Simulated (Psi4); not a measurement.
# HSE06/aug-cc-pVDZ run of BNH3Cl (SMILES NBCl)

Aim: the vertical electron affinity of BNH3Cl at HSE06/aug-cc-pVDZ, from 2 runs. 

The calculation is run with Psi4 1.11.

## (1) Starting point

BNH3Cl: 6 atoms, total charge 0, spin state singlet. As SMILES, `NBCl`. Geometry: relaxed at PBE0-D4/def2-TZVP.

Bond lengths: N1–B2 1.383 Å, B2–Cl3 1.768 Å, N1–H4 1.005 Å, N1–H5 1.006 Å, B2–H6 1.191 Å. Angles: N1–B2–Cl3 119.7°, N1–B2–H6 121.5°, Cl3–B2–H6 118.8°, B2–N1–H4 122.2°, B2–N1–H5 123.2°, H4–N1–H5 114.7°.

## (2) Energy and gradient at HSE06/aug-cc-pVDZ

The input, job.json:

```json
{
 "schema_name": "qcschema_input",
 "schema_version": 1,
 "molecule": {
  "schema_name": "qcschema_molecule",
  "schema_version": 2,
  "symbols": ["N", "B", "Cl", "H", "H", "H"],
  "geometry": [-0.74757565, -0.01473986, -1.24343979, 0.69844278, -0.30027748, 0.91406053, 1.00136587, 2.24745128, 3.05379742, -0.96716183, -1.41597179, -2.50691068, -1.66031337, 1.59587371, -1.67845474, 1.75517762, -2.23346731, 1.37401987],
  "molecular_charge": 0,
  "molecular_multiplicity": 1,
  "fix_symmetry": "c1",
  "fix_com": true,
  "fix_orientation": true
 },
 "driver": "gradient",
 "model": {
  "method": "hse06",
  "basis": "aug-cc-pVDZ"
 },
 "keywords": {
  "puream": true,
  "e_convergence": 1e-09,
  "d_convergence": 1e-08,
  "scf_type": "pk",
  "dft_radial_points": 99,
  "dft_spherical_points": 590,
  "scf_properties": ["DIPOLE", "MULLIKEN_CHARGES", "LOWDIN_CHARGES"]
 }
}
```

Launch:

```bash
psi4 --qcschema job.json -n 1 --memory 2200MB
```

stdout, cut to the lines that bear on the results:

```text
[...]
  Running in c1 symmetry.
[...]
  Nuclear repulsion =   85.398153575896458
[...]
  Multiplicity = 1
[...]
  Nalpha       = 16
  Nbeta        = 16
[...]
    Number of basis functions: 100
[...]
   @RKS iter   1:  -541.15577349332034   -1.59099e-01   8.35294e-03 DIIS/ADIIS
[...]
   @RKS iter  11:  -541.48450933243157   -8.75389e-12   2.49877e-09 DIIS
[...]
    Orbital Energies [Eh]
    ---------------------
    Doubly Occupied:
       1A   -101.695240     2A    -14.396701     3A     -9.505399
       4A     -7.235524     5A     -7.230521     6A     -7.229224
       7A     -6.814404     8A     -0.904127     9A     -0.827969
      10A     -0.542575    11A     -0.531896    12A     -0.433202
      13A     -0.369757    14A     -0.353089    15A     -0.302340
      16A     -0.295718
[...]
  @RKS Final Energy:  -541.48450933243157
   => Energetics <=
    Nuclear Repulsion Energy =             85.3981535758964583
    One-Electron Energy =                -914.3618955682077285
    Two-Electron Energy =                 318.3428073793618864
    DFT Exchange-Correlation Energy =     -30.8635747194821413
    Empirical Dispersion Energy =           0.0000000000000000
    VV10 Nonlocal Energy =                  0.0000000000000000
    Total Energy =                       -541.4845093324315712
[...]
 Multipole Moments:
 ------------------------------------------------------------------------------------
     Multipole            Electronic (a.u.)      Nuclear  (a.u.)        Total (a.u.)
 ------------------------------------------------------------------------------------
 L = 1.  Multiply by 2.5417464519 to convert [e a0] to [Debye]
 Dipole X            :        -14.8568722           14.4101066           -0.4467656
 Dipole Y            :        -34.8463633           34.5485399           -0.2978234
 Dipole Z            :        -45.8858149           44.9694347           -0.9163802
 Magnitude           :                                                    1.0620974
[...]
  Mulliken Charges: (a.u.)
   Center  Symbol    Alpha    Beta     Spin     Total
       1     N     3.45283  3.45283  0.00000  0.09434
       2     B     2.60249  2.60249  0.00000 -0.20497
       3    CL     8.63823  8.63823  0.00000 -0.27647
       4     H     0.52089  0.52089  0.00000 -0.04177
       5     H     0.49469  0.49469  0.00000  0.01062
       6     H     0.29088  0.29088  0.00000  0.41825
   Total alpha = 16.00000, Total beta = 16.00000, Total charge = -0.00000
  Lowdin Charges: (a.u.)
   Center  Symbol    Alpha    Beta     Spin     Total
[...]
  -Total Gradient:
     Atom            X                  Y                   Z
    ------   -----------------  -----------------  -----------------
       1        0.000805948329    -0.000383788020     0.001048731460
       2       -0.000538381199     0.002343755448     0.000664203919
       3       -0.000416496339    -0.004328110254    -0.003487743778
       4        0.000138482608     0.002559649320     0.001872506145
       5        0.001498003385    -0.002918898559     0.000546199292
       6       -0.001494864083     0.002728738293    -0.000654847919
[...]
```

The result, in JSON:

```text
{
 "driver": "gradient",
 "model": {
  "method": "hse06",
  "basis": "aug-cc-pVDZ"
 },
 "success": true,
 "return_result": [0.000805948328528535, -0.0003837880203290331, 0.0010487314602329878, -0.0005383811988871959, 0.002343755448443112, 0.000664203919357953, -0.0004164963385247956, -0.004328110253614875, -0.0034877437778816633, 0.00013848260791908887, 0.002559649320366092, 0.0018725061450467206, 0.001498003385145441, -0.002918898558931432, 0.0005461992921469427, -0.001494864082891026, 0.0027287382929503945, -0.0006548479193480075],
 "properties": {
  "calcinfo_nbasis": 100,
  "calcinfo_nmo": 100,
  "calcinfo_nalpha": 16,
  "calcinfo_nbeta": 16,
  "calcinfo_natom": 6,
  "nuclear_repulsion_energy": 85.39815357589646,
  "return_energy": -541.4845093324316,
  "return_gradient": [0.000805948328528535, -0.0003837880203290331, 0.0010487314602329878, -0.0005383811988871959, 0.002343755448443112, 0.000664203919357953, -0.0004164963385247956, -0.004328110253614875, -0.0034877437778816633, 0.00013848260791908887, 0.002559649320366092, 0.0018725061450467206, 0.001498003385145441, -0.002918898558931432, 0.0005461992921469427, -0.001494864082891026, 0.0027287382929503945, -0.0006548479193480075],
  "scf_one_electron_energy": -914.3618955682077,
  "scf_two_electron_energy": 318.3428073793619,
  "scf_xc_energy": -30.86357471948214,
  "scf_dipole_moment": [-0.44676561172436813, -0.29782339464936314, -0.9163801664470057],
  "scf_total_energy": -541.4845093324316,
  "scf_total_gradient": [0.000805948328528535, -0.0003837880203290331, 0.0010487314602329878, -0.0005383811988871959, 0.002343755448443112, 0.000664203919357953, -0.0004164963385247956, -0.004328110253614875, -0.0034877437778816633, 0.00013848260791908887, 0.002559649320366092, 0.0018725061450467206, 0.001498003385145441, -0.002918898558931432, 0.0005461992921469427, -0.001494864082891026, 0.0027287382929503945, -0.0006548479193480075],
  "scf_iterations": 11
 }
}
```

Run time: 78 s. Hardware: 1 thread of AMD EPYC 7R43 (Zen 3), shared host; peak memory 1.1 GiB.

## (3) The doublet anion: the energy at UHSE06/aug-cc-pVDZ

The input, bclh3n.json:

```json
{
 "schema_name": "qcschema_input",
 "schema_version": 1,
 "molecule": {
  "schema_name": "qcschema_molecule",
  "schema_version": 2,
  "symbols": ["N", "B", "Cl", "H", "H", "H"],
  "geometry": [-0.74757565, -0.01473986, -1.24343979, 0.69844278, -0.30027748, 0.91406053, 1.00136587, 2.24745128, 3.05379742, -0.96716183, -1.41597179, -2.50691068, -1.66031337, 1.59587371, -1.67845474, 1.75517762, -2.23346731, 1.37401987],
  "molecular_charge": -1,
  "molecular_multiplicity": 2,
  "fix_symmetry": "c1"
 },
 "driver": "energy",
 "model": {
  "method": "hse06",
  "basis": "aug-cc-pVDZ"
 },
 "keywords": {
  "reference": "uks",
  "puream": true,
  "e_convergence": 1e-09,
  "d_convergence": 1e-08,
  "scf_type": "pk",
  "dft_radial_points": 99,
  "dft_spherical_points": 590,
  "maxiter": 100,
  "scf_properties": ["DIPOLE", "MAYER_INDICES", "QUADRUPOLE"]
 }
}
```

Launch:

```bash
psi4 --qcschema bclh3n.json -n 1 --memory 2200MB
```

stdout, cut to the lines that bear on the results:

```text
[...]
  Running in c1 symmetry.
[...]
  Nuclear repulsion =   85.398153575896458
[...]
  Multiplicity = 2
[...]
  Nalpha       = 17
  Nbeta        = 16
[...]
    Number of basis functions: 100
[...]
   @UKS iter   1:  -540.84939376173622    1.47281e-01   1.01741e-02 ADIIS/DIIS
[...]
   @UKS iter  16:  -541.46732884812559    3.75167e-12   2.38537e-09 DIIS
[...]
   @S^2 Observed:                7.500638496E-01
[...]
  @UKS Final Energy:  -541.46732884812559
   => Energetics <=
    Nuclear Repulsion Energy =             85.3981535758964583
    One-Electron Energy =                -918.4216991815533220
    Two-Electron Energy =                 322.5010050767002099
    DFT Exchange-Correlation Energy =     -30.9447883191689215
    Empirical Dispersion Energy =           0.0000000000000000
    VV10 Nonlocal Energy =                  0.0000000000000000
    Total Energy =                       -541.4673288481255895
  UHF NO Occupations:
  HONO-2 :   15  A 1.9999947
  HONO-1 :   16  A 1.9999838
[...]
 Multipole Moments:
 ------------------------------------------------------------------------------------
     Multipole            Electronic (a.u.)      Nuclear  (a.u.)        Total (a.u.)
 ------------------------------------------------------------------------------------
 L = 1.  Multiply by 2.5417464519 to convert [e a0] to [Debye]
 Dipole X            :          3.4134348           -1.5168329            1.8966019
 Dipole Y            :          3.7725904           -2.5325794            1.2400110
 Dipole Z            :          7.9712939           -4.0964306            3.8748633
 Magnitude           :                                                    4.4887963
 L = 2.  Multiply by 1.3450342976 to convert [e a0^2] to [Debye ang]
 Quadrupole XX       :        -62.5462129           23.7531597          -38.7930533
 Quadrupole XY       :        -18.4971584           16.6493420           -1.8478164
[...]
```

The result, in JSON:

```text
{
 "driver": "energy",
 "model": {
  "method": "hse06",
  "basis": "aug-cc-pVDZ"
 },
 "success": true,
 "return_result": -541.4673288481256,
 "properties": {
  "calcinfo_nbasis": 100,
  "calcinfo_nmo": 100,
  "calcinfo_nalpha": 17,
  "calcinfo_nbeta": 16,
  "calcinfo_natom": 6,
  "nuclear_repulsion_energy": 85.39815357589646,
  "return_energy": -541.4673288481256,
  "scf_one_electron_energy": -918.4216991815533,
  "scf_two_electron_energy": 322.5010050767002,
  "scf_xc_energy": -30.94478831916892,
  "scf_dipole_moment": [1.896601919406176, 1.2400109704193074, 3.8748633441843525],
  "scf_total_energy": -541.4673288481256,
  "scf_iterations": 16
 }
}
```

It took 82 s on 1 thread of AMD EPYC 7R43 (Zen 3), shared host; peak memory 1.1 GiB.

## (4) What came out

Level: HSE06/aug-cc-pVDZ.

```
                                         quantity          value
                     singlet BNH3Cl: total energy  -541.48451 Eh
                    singlet BNH3Cl: dipole moment         2.70 D
                      singlet BNH3Cl: HOMO energy       -8.05 eV
                      singlet BNH3Cl: LUMO energy       -0.45 eV
                    singlet BNH3Cl: HOMO–LUMO gap        7.59 eV
         singlet BNH3Cl: largest force on an atom     0.287 eV/Å
                      doublet anion: total energy  -541.46733 Eh
doublet anion: HOMO energy (highest over α and β)        1.77 eV
 doublet anion: LUMO energy (lowest over α and β)        2.32 eV
                              doublet anion: ⟨S²⟩          0.750
vertical electron affinity (to the doublet anion)      -0.468 eV
```

What this shows: The anion lies 0.47 eV (10.8 kcal/mol) above the neutral: the electron isn't bound at this level, and such a value depends on the basis. The largest force (singlet BNH3Cl) is 0.29 eV/Å: the shape isn't a stationary point for this species at this level. Mulliken charges (singlet BNH3Cl) run from -0.28 on Cl3 to +0.42 on H6; in a basis this large or diffuse they mean little. The HOMO (doublet anion) lies at positive energy, 1.77 eV, from the functional's self-interaction, a short basis or an electron that isn't bound; only total energies against the neutral tell.
